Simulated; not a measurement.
C axis length (Å) of solids drawn from the class of elemental solids other than molecular ones, at two levels: PBE (PAW), and HSE06 (plane waves, PAW).

```tsv
solid	PBE	HSE06	shift (%)
body-centred tetragonal In	5.035	5.020	-0.30
hcp Sc	5.165	5.222	+1.10
hcp Be	3.562	3.567	+0.14
hcp Y	5.681	5.703	+0.39
hcp Lu	5.463	5.574	+2.03
hcp Tc	4.403	4.350	-1.20
hcp Cd	5.800	5.885	+1.47
```

The shifts run from -1.20 % to +2.03 %, with a median of +0.39 %.

HSE06 is the smaller in 2 rows and the larger in the others.

The program's runs of these crystals have no spin polarisation. Exact exchange favours moments, which can bear on hcp Sc and hcp Y.

Spin–orbit coupling is left out, also for the solids with elements from indium on (body-centred tetragonal In, hcp Lu); its size isn't shown.

Exact exchange on metals is sensitive to the k mesh, and the HSE06 runs use coarser meshes than the PBE ones, so the smallest shifts are uncertain even in sign.

The program's density-functional and Hartree–Fock values are scalar-relativistic unless marked +SOC, with PAW data made under PBE.
